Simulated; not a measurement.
Input file:

```yaml
crystal:
  periodic: [false, false, false]
  atoms:
    - {symbol: Br, position_ang: [0.000000, -0.034668, 0.010507]}
    - {symbol: H, position_ang: [0.000000, 1.782556, -1.889318]}
    - {symbol: H, position_ang: [0.000000, 0.965707, 1.056354]}
basis:
  gaussian: {orbitals: x2c-TZVPPall, point_charges: [{charge: 0.50, position_ang: [4.474, 0.915, 0.898]}]}
total_charge: 1
magnetization: {spin_polarized: false}
correlation: {method: ccsd, electrons: valence}
output: {forces: true}
```

```sh
$ dft run in.yaml --threads 1 --pin off --events-out ev --progress --plain --max-ram 2393MiB
```

Log:

```
468 factors; integrals over basis functions are off by at most 8.2e-4 eV
mean field evaluation 1: about -70885.1655 eV, gradient 2.5e1 eV
mean field evaluation 2: about -70885.1722 eV, gradient 2.5e1 eV
mean field evaluation 4: about -70887.4074 eV, gradient 2.5e0 eV
mean field evaluation 8: about -70887.4473 eV, gradient 1.3e-1 eV
mean field evaluation 16: about -70887.4004 eV, gradient 2.5e0 eV
mean field -70887.44739697 eV, -2605.0656426009 hartree, gradient 3.4e-6 eV, S^2 0.000000; 0 other end points of the search recorded, 0 dependent functions left out; unrestricted orbitals would lower it
9 core orbitals not correlated: weight in the atoms' cores, before any rotation towards them, 1.000 or more for the frozen orbitals, at most 0.000 for the correlated occupied ones
reference -70887.44739697 eV, -2605.0656426009 hartree; 9, 9 occupied and 58, 58 virtual orbitals, 468 factors
second order -8.36056303 eV of doubles, -0.00000000 eV of singles
cycle   1  -8.36026396 eV  change    3.0e-4 eV  update   1.0e-1
cycle   2  -8.61400523 eV  change   -2.5e-1 eV  update   5.6e-2
cycle   3  -8.81899596 eV  change   -2.0e-1 eV  update   4.3e-2
cycle   4  -8.79318285 eV  change    2.6e-2 eV  update   1.6e-2
cycle   5  -8.80311665 eV  change   -9.9e-3 eV  update   4.4e-3
cycle   6  -8.80435430 eV  change   -1.2e-3 eV  update   1.2e-3
cycle   7  -8.80356308 eV  change    7.9e-4 eV  update   4.8e-4
cycle   8  -8.80354399 eV  change    1.9e-5 eV  update   1.6e-4
cycle   9  -8.80363126 eV  change   -8.7e-5 eV  update   7.8e-5
cycle  10  -8.80359540 eV  change    3.6e-5 eV  update   3.0e-5
cycle  11  -8.80358970 eV  change    5.7e-6 eV  update   1.0e-5
cycle  12  -8.80359610 eV  change   -6.4e-6 eV  update   4.1e-6
cycle  13  -8.80359564 eV  change    4.6e-7 eV  update   2.2e-6
the calculation of the forces begins
Total energy: -70896.25099261 eV, -2605.3891687734 hartree
Relativity: scalar
Atom 0 at     0.000000    -0.034668     0.010507 Å, force    -0.119191     1.612566    -1.344064 eV/Å
Atom 1 at     0.000000     1.782556    -1.889318 Å, force    -0.055490    -1.456191     1.541341 eV/Å
Atom 2 at     0.000000     0.965707     1.056354 Å, force    -0.088231    -0.169917    -0.252365 eV/Å
Dipole moment:    -0.047107     0.690274    -0.373136 e Å
```

Forces (eV/Å):
```
Br  -0.119  1.613 -1.344
H   -0.055 -1.456  1.541
H   -0.088 -0.170 -0.252
```

Ran on 1 thread of AMD EPYC 9B14, shared host: 3.4 s wall, 0.23 GiB peak host memory.
